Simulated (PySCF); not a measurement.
Spectrum to structure. Theory: PySCF 2.14.0, density-fitted response routines, TDDFT CAM-B3LYP/def2-SVPD, vertical, gas phase, core orbitals frozen in the response. Geometries: PBE0-D3(BJ)/def2-SVP, one conformer each.

| state | ν̃ (cm⁻¹) | f | main configurations (H = HOMO, L = LUMO) |
| --- | --- | --- | --- |
| S1 | 52830 | 0.0001 | H→L (62%), H-2→L (25%) |
| S2 | 55700 | 0.010 | H-1→L (39%), H-4→L (28%), H-5→L (10%) |
| S3 | 56080 | 0.015 | H-3→L (70%) |
| S4 | 57600 | 0.0054 | H→L+1 (64%), H-7→L (10%) |
| S5 | 57650 | 0.0066 | H-5→L (30%), H-4→L (24%), H-1→L+1 (16%) |
| S6 | 58890 | 0.0028 | H-1→L+1 (39%), H→L+2 (10%), H-6→L (10%) |
| S7 | 58990 | 0.0000 | H-2→L+1 (55%), H-3→L+1 (8%) |
| S8 | 60370 | 0.0030 | H→L+2 (20%), H-1→L+1 (17%), H-6→L (12%) |
| S9 | 62730 | 0.0039 | H-3→L+1 (33%), H-2→L+1 (14%), H-3→L (14%) |
| S10 | 63760 | 0.0004 | H-2→L (52%), H-3→L+1 (24%), H→L (16%) |

Triplets computed (Tamm–Dancoff): 5.90, 6.15, 6.17, 6.42 eV.

Task: Which structure fits?
A. `CCOCCCl`
B. `ClCC(Cl)(Cl)Cl`
C. `C1CCNC1`

Result: B. Its S1 lies at 6.55 eV; the nearest of the others has S1 at 6.14 eV. S1 is HOMO→LUMO (62%), HOMO-2→LUMO (25%). Löwdin shares by element: HOMO chlorine 94%; LUMO chlorine 75% or more, carbon 23% or more. At the same level the other candidates give, for their lowest levels:
- `CCOCCCl`: 7.38 eV (f 0.015); 7.49 eV (f 0.002); 7.59 eV (f 0.003); 8.06 eV (f 0.007); 8.23 eV (f 0.019); HOMO -9.21, LUMO 1.27 eV
- `C1CCNC1`: 6.14 eV (f 0.013); 7.21 eV (f 0.040); 7.38 eV (f 0.001); 7.76 eV (f 0.021); 8.18 eV (f 0.006); T1 5.92 eV; HOMO -8.04, LUMO 1.32 eV

The values belong to the conformer `[Cl:1][CH2:2][C:3]([Cl:4])([Cl:5])[Cl:6]`: Cl1–C2–C3–Cl4 -61°.

Cost: 3 timed runs behind this (TDDFT CAM-B3LYP/def2-SVPD; inputs of 8 to 15 atoms) took 35 s to 1.9 min of wall time each, on one thread of Intel Xeon Platinum 8488C (where recorded). Some hosts were shared, so the times are rough.
